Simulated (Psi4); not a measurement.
# CH (SMILES [CH]): UCCSD(T)/STO-3G (sweep point 1)

Aim: the vertical ionisation energy of CH at UCCSD(T)/STO-3G (sweep point 1), from 2 runs. Input form: a Python script.

The calculation is run with Psi4 1.11.

## (1) The structure to begin with

CH has 2 atoms, charge 0, and is taken as a doublet. SMILES: `[CH]`. The coordinates come from a GFN2-xTB relaxation.

Bond lengths: C1–H2 1.114 Å.

## (2) A single-point energy at UCCSD(T)/STO-3G (sweep point 1)

The input, calc.py:

```python
import psi4

psi4.set_memory(1600000000)
psi4.set_num_threads(1)
psi4.core.set_output_file('psi4.out', False)

mol = psi4.geometry("""
0 2
C      0.000000     0.000000     0.000000
H      0.000000     0.000000     1.114340
symmetry c1
""")

psi4.set_options({
    'basis': 'STO-3G',
    'reference': 'uhf',
    'puream': True,
    'scf_type': 'pk',
    'num_frozen_docc': 1,
    'maxiter': 150,
})

E = psi4.energy("ccsd(t)")
print(f'total energy {E:.8f} hartree = {E * 27.211386:.5f} eV')
```

The run is started by

```bash
$ python calc.py
```

psi4.out:

```text
[...]
  Running in c1 symmetry.
[...]
  Nuclear repulsion =    2.849276938833749
[...]
  Multiplicity = 2
[...]
  Nalpha       = 4
  Nbeta        = 3
[...]
    Number of basis functions: 6
[...]
   @UHF iter   1:   -37.76673443881299   -1.03224e+00   8.83191e-03 ADIIS/DIIS
[...]
   @UHF iter   8:   -37.76966119844232   -4.83169e-13   4.98657e-10 DIIS
[...]
   @S^2 Observed:                7.531581093E-01
[...]
    Orbital Energies [Eh]
    ---------------------
    Alpha Occupied:
       1A    -10.983707     2A     -0.809268     3A     -0.382042
       4A     -0.341776
    Alpha Virtual:
       5A      0.222251     6A      0.672511
    Beta Occupied:
       1A    -10.959700     2A     -0.712226     3A     -0.333940
    Beta Virtual:
[...]
  @UHF Final Energy:   -37.76966119844232
   => Energetics <=
    Nuclear Repulsion Energy =              2.8492769388337487
    One-Electron Energy =                 -56.7152184636139438
    Two-Electron Energy =                  16.0962803263378760
    Total Energy =                        -37.7696611984423214
  UHF NO Occupations:
  HONO-2 :    2  A 2.0000000
  HONO-1 :    3  A 1.9984197
[...]
 Multipole Moments:
 ------------------------------------------------------------------------------------
     Multipole            Electronic (a.u.)      Nuclear  (a.u.)        Total (a.u.)
 ------------------------------------------------------------------------------------
 L = 1.  Multiply by 2.5417464519 to convert [e a0] to [Debye]
 Dipole X            :          0.0000000            0.0000000            0.0000000
 Dipole Y            :         -0.0000000            0.0000000           -0.0000000
 Dipole Z            :         -0.5247937            0.9637212            0.4389275
 Magnitude           :                                                    0.4389275
[...]
      * MP2 total energy                      =  -37.792175442438499
[...]
      * CCSD total energy                     =  -37.810518751923922
[...]
      * CCSD(T) total energy                     =  -37.810541163694246
```

On the terminal:

```text
total energy -37.81054116 hartree = -1028.87723 eV
```

It took 4.2 s on 1 thread of Intel Xeon Platinum 8488C (Sapphire Rapids), shared host; peak memory 0.18 GiB.

## (3) The singlet cation

The input, calc.py:

```python
import psi4

psi4.set_memory('1600 MB')
psi4.set_num_threads(1)
psi4.core.set_output_file('run.log', False)

geom = psi4.geometry("""
1 1
C      0.000000     0.000000     0.000000
H      0.000000     0.000000     1.114340
symmetry c1
""")

psi4.set_options({
    'basis': 'STO-3G',
    'reference': 'rhf',
    'puream': True,
    'scf_type': 'pk',
    'num_frozen_docc': 1,
})

e_tot, wfn = psi4.energy('ccsd(t)', return_wfn=True)
print('E =', round(e_tot, 9))
for k, v in sorted(psi4.core.scalar_variables().items()):
    print(f'{k:45s} {v:18.10f}')
```

The run is started by

```bash
$ python calc.py
```

run.log:

```text
[...]
  Running in c1 symmetry.
[...]
  Nuclear repulsion =    2.849276938833749
[...]
  Multiplicity = 1
[...]
  Nalpha       = 3
  Nbeta        = 3
[...]
    Number of basis functions: 6
[...]
   @RHF iter   1:   -37.42936443803200   -6.94872e-01   2.76542e-02 ADIIS/DIIS
[...]
   @RHF iter   6:   -37.45279045017462   -1.59730e-11   3.37627e-10 DIIS
[...]
    Orbital Energies [Eh]
    ---------------------
    Doubly Occupied:
       1A    -11.709802     2A     -1.257628     3A     -0.863865
    Virtual:
       4A     -0.291920     5A     -0.291920     6A      0.187828
    Final Occupation by Irrep:
              A
    DOCC [     3 ]
    NA   [     3 ]
    NB   [     3 ]
  @RHF Final Energy:   -37.45279045017462
   => Energetics <=
    Nuclear Repulsion Energy =              2.8492769388337487
    One-Electron Energy =                 -52.9415442432756151
    Two-Electron Energy =                  12.6394768542672420
    Total Energy =                        -37.4527904501746249
[...]
 Multipole Moments:
 ------------------------------------------------------------------------------------
     Multipole            Electronic (a.u.)      Nuclear  (a.u.)        Total (a.u.)
 ------------------------------------------------------------------------------------
 L = 1.  Multiply by 2.5417464519 to convert [e a0] to [Debye]
 Dipole X            :          0.0000000            0.0000000            0.0000000
 Dipole Y            :         -0.0000000            0.0000000           -0.0000000
 Dipole Z            :         -0.2504001            0.9637212            0.7133211
 Magnitude           :                                                    0.7133211
[...]
      * MP2 total energy                      =  -37.484368372573286
[...]
      * CCSD total energy                     =  -37.511602178376720
[...]
      * CCSD(T) total energy                  =  -37.511649220846955
```

On the terminal:

```text
E = -37.511649221
(T) CORRECTION ENERGY                              -0.0000470425
CC D1 DIAGNOSTIC                                    0.0191689656
CC D2 DIAGNOSTIC                                    0.2509912752
CC NEW D1 DIAGNOSTIC                                0.0191689656
CC T1 DIAGNOSTIC                                    0.0095844828
CCSD CORRELATION ENERGY                            -0.0588117282
CCSD DOUBLES ENERGY                                -0.0588117282
CCSD ITERATIONS                                    10.0000000000
CCSD OPPOSITE-SPIN CORRELATION ENERGY              -0.0588117282
CCSD SAME-SPIN CORRELATION ENERGY                   0.0000000000
CCSD SINGLES ENERGY                                 0.0000000000
CCSD TOTAL ENERGY                                 -37.5116021784
CCSD(T) CORRELATION ENERGY                         -0.0588587707
CCSD(T) TOTAL ENERGY                              -37.5116492208
CURRENT CORRELATION ENERGY                         -0.0588587707
CURRENT ENERGY                                    -37.5116492208
CURRENT REFERENCE ENERGY                          -37.4527904502
DD SOLVATION ENERGY                                 0.0000000000
HF KINETIC ENERGY                                  36.9908922907
HF POTENTIAL ENERGY                               -74.4436827409
HF TOTAL ENERGY                                   -37.4527904502
HF VIRIAL RATIO                                     2.0124868077
MP2 CORRELATION ENERGY                             -0.0315779224
MP2 DOUBLES ENERGY                                 -0.0315779224
MP2 OPPOSITE-SPIN CORRELATION ENERGY               -0.0315779224
MP2 SAME-SPIN CORRELATION ENERGY                    0.0000000000
MP2 SINGLES ENERGY                                 -0.0000000000
MP2 TOTAL ENERGY                                  -37.4843683726
NUCLEAR REPULSION ENERGY                            2.8492769388
ONE-ELECTRON ENERGY                               -52.9415442433
PCM POLARIZATION ENERGY                             0.0000000000
PE ENERGY                                           0.0000000000
SCF ITERATION ENERGY                              -37.4527904502
SCF ITERATIONS                                      6.0000000000
SCF TOTAL ENERGY                                  -37.4527904502
TWO-ELECTRON ENERGY                                12.6394768543
```

Wall time 3.9 s (1 thread of Intel Xeon Platinum 8488C (Sapphire Rapids), shared host); peak memory 0.18 GiB.

## (4) Outcome

Level: UCCSD(T)/STO-3G (sweep point 1), 1 core orbital frozen.

| quantity | value |
| --- | --- |
| doublet CH: total energy | -37.81054 Eh |
| doublet CH: HOMO energy (Hartree–Fock orbitals) (highest over α and β) | -9.09 eV |
| doublet CH: LUMO energy (Hartree–Fock orbitals) (lowest over α and β) | 6.05 eV |
| doublet CH: correlation energy (1 core orbital frozen) | -40.9 mEh |
| doublet CH: (T) correction | -0.02 mEh |
| doublet CH: ⟨S²⟩ of the reference determinant | 0.753 |
| doublet CH: T1 diagnostic | 0.008 |
| singlet cation: total energy | -37.51165 Eh |
| singlet cation: HOMO energy (Hartree–Fock orbitals) | -23.51 eV |
| singlet cation: LUMO energy (Hartree–Fock orbitals) | -7.94 eV |
| singlet cation: HOMO–LUMO gap (Hartree–Fock orbitals) | 15.56 eV |
| singlet cation: correlation energy (1 core orbital frozen) | -58.9 mEh |
| singlet cation: (T) correction | -0.05 mEh |
| singlet cation: T1 diagnostic | 0.010 |
| vertical ionisation energy (to the singlet cation) | 8.133 eV |

What this shows: The vertical ionisation energy comes to 8.13 eV (188 kcal/mol). Only the singlet of the ionised species was computed; a triplet could lie lower. In a minimal basis such a difference can be off by several eV, whatever the method. The triples (doublet CH) make up 0.1 % of the correlation energy. The triples (singlet cation) make up 0.1 % of the correlation energy.
